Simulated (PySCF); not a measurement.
Method: PySCF with PBE-D3(BJ)/def2-TZVP // TPSSh-D3(BJ)/def2-TZVP. All species are isolated molecules in the gas phase. Excitations are Tamm–Dancoff values on a coarser integration grid. The basis has no diffuse functions, so Rydberg states are missing or too high.

Reference species (SMILES): `[OH+]=C` (charge +1, multiplicity 1).

```yaml
HOMO–LUMO gap: 5.49 eV
brightest of the four lowest singlets (TDA): 10.94 eV
S1 oscillator strength: 0.001
```

Changed species: `[H]/[O+]=C\[N+]#[C-]` (X = isocyano, proton added; the reference has X = H, proton added).

### Question
Give the shifts of the HOMO–LUMO gap, brightest of the four lowest singlets (TDA) and S1 oscillator strength.

### Answer
the HOMO–LUMO gap falls by 2.71 eV, to 2.78 eV; the brightest of the four lowest singlets (TDA) falls by 3.94 eV, to 7.00 eV; the S1 oscillator strength stays essentially unchanged.
